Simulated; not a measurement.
Ideal-gas functions of C3H4O2, SMILES `O=CCC=O` at 800 K and 1 bar, from a frequency run at PBE0-D4/def2-TZVP.

Molar mass 72.06 g/mol, point group C1 (symmetry number 1), electronic degeneracy 1, moments of inertia 29.416, 177.256, 192.831 u Å². Harmonic wavenumbers (cm⁻¹, unscaled): 50, 103, 252, 473, 565, 808, 880, 948, 1072, 1102, 1196, 1278, 1402, 1411, 1438, 1816, 1859, 2931, 2950, 3054, 3152.

Use S(trans) = R[1.5 ln M + 2.5 ln T − 1.1517]; rotational temperatures θ = 24.2544 K / I; S(rot) = R[ln(√π/σ · √(T³/θAθBθC)) + 1.5]; for each mode x = 1.438777 ν̃/T, S = R[x/(eˣ − 1) − ln(1 − e⁻ˣ)] and H = RT x/(eˣ − 1); 1 cm⁻¹ = 0.0119627 kJ/mol; R = 8.31446 J/(mol·K).

Problem. By hand: the entropy, in J/(mol·K).

Solution. Translation 182.7. Rotation: θ = 0.8245, 0.1368, 0.1258 K, giving 118.3. Vibration, mode by mode: 28.35, 22.35, 14.97, 9.91, 8.53, 5.90, 5.31, 4.82, 4.04, 3.87, 3.38, 3.01, 2.53, 2.50, 2.40, 1.40, 1.32, 0.27, 0.26, 0.22, 0.19, in all 125.5. Electronic 0.0. Sum 426.5 J/(mol·K).

Problem. By hand: H − E and G − E in kJ/mol, counted from the electronic energy.

Solution. Zero-point energy ½ × 28740 × 0.0119627 = 171.9; thermal vibration 48.4; translation, rotation and pV give 4 RT = 26.6. H − E = 246.9 kJ/mol, and G − E = 246.9 − 800 × 426.5/1000 = -94.3 kJ/mol.

Vibration gives 29 % of the entropy, 50.7 J/(mol·K) of it from the modes under 150 cm⁻¹: soft modes count most, and the harmonic formula is weakest for them. The sum counts one conformer and one mirror image; others add a mixing term.

Wall times of runs on this molecule (9 atoms): PBE0-D4/def2-TZVP relaxation, 2.1 min; PBE0-D4/def2-TZVP vibrational analysis, 5.7 min. They ran on 2 threads (processor not recorded). The program was a development build.
